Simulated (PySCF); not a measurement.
`C(F)=C1C=C1`. Method used: PySCF, PBE0-D3(BJ)/def2-SVP geometry optimisation, gas phase.

```
atom  x, y, z in Å
F1     1.8952    0.8641    1.2450
C2     1.0942   -0.1723    0.9296
C3     0.0888   -0.0426    0.0777
C4    -0.7333    0.7176   -0.8335
C5    -1.0339   -0.5536   -0.6691
H6     1.3558   -1.1026    1.4364
H7    -0.9413    1.6716   -1.3111
H8    -1.6671   -1.4019   -0.9186
```

(1) How far are the heavy atoms from their best plane (unweighted least squares)?

(2) What is the longest distance between nuclei?

(3) Work out the bond lengths F1–C2, C3–C4, C3–C5, C4–H7 in Å.

(4) What are the angles C3–C2–H6, C2–C3–C4, C4–C3–C5, C5–C4–H7, C3–C5–H8, C3–C5–C4?

(5) Give the dihedral angles C5–C3–C4–H7, F1–C2–C3–C4, H7–C4–C5–C3, H7–C4–C5–H8, C2–C3–C4–C5, H6–C2–C3–C5.

(6) Where is the centre of mass (commonest isotopes), and what is the radius of gyration?

(7) How far apart are these pairs, which share no bond: F1···C5, F1···H6, C2···C4, C2···H7, C2···H8, C5···H7, H6···H8?

(8) What is the repulsion energy of the bare nuclei, Σ ZA·ZB/RAB?

## Answers

(1) 0.001 Å rms; none is more than 0.002 Å off.

(2) F1···H8, 4.74 Å; the next longest distance is 4.53 Å.

(3) For F1–C2 the difference vector is (-0.8010, -1.0364, -0.3154) Å, of length 1.3473 Å. F1–C2 1.347; C3–C4 1.444; C3–C5 1.442; C4–H7 1.087 Å.

(4) From the scalar product of the two bond vectors; for C3–C2–H6 it is -0.8154 Å² over 1.3242 × 1.0912 Å², cos θ = -0.5643. C3–C2–H6 124.4°; C2–C3–C4 152.9°; C4–C3–C5 54.3°; C5–C4–H7 149.2°; C3–C5–H8 148.1°; C3–C5–C4 62.9°.

(5) C5–C3–C4–H7 180° (antiperiplanar); F1–C2–C3–C4 0° (synperiplanar); H7–C4–C5–C3 180° (antiperiplanar); H7–C4–C5–H8 0° (synperiplanar); C2–C3–C4–C5 180° (antiperiplanar); H6–C2–C3–C5 0° (synperiplanar). Dihedral signs follow IUPAC: positive where, seen along the central bond, the front bond turns clockwise onto the rear one.

(6) Mass 70.022 u; centre at (0.396, 0.214, 0.241) Å; Rg = √(Σ m r²/M) = 1.594 Å. As Ia + Ib + Ic = 2 Σ m r², the three principal moments sum to 355.9 u·Å².

(7) F1···C5 3.775 Å (3 bonds apart); F1···H6 2.048 Å (2 bonds apart); C2···C4 2.691 Å (2 bonds apart); C2···H7 3.545 Å (3 bonds apart); C2···H8 3.543 Å (3 bonds apart); C5···H7 2.318 Å (2 bonds apart); H6···H8 3.844 Å (4 bonds apart).

(8) 143.18 Eh over 28 pairs, with full nuclear charges and distances in bohr; the largest single term is 21.21 Eh (F1 with C2).

Not checked by PBE0-D3(BJ)/def2-SVP frequencies.

On Arm Neoverse V1, one thread, shared host with 64 logical CPUs at a one-minute load of 36, this took 19 s and 0.35 GiB of memory at its peak. These figures are those of the optimisation.
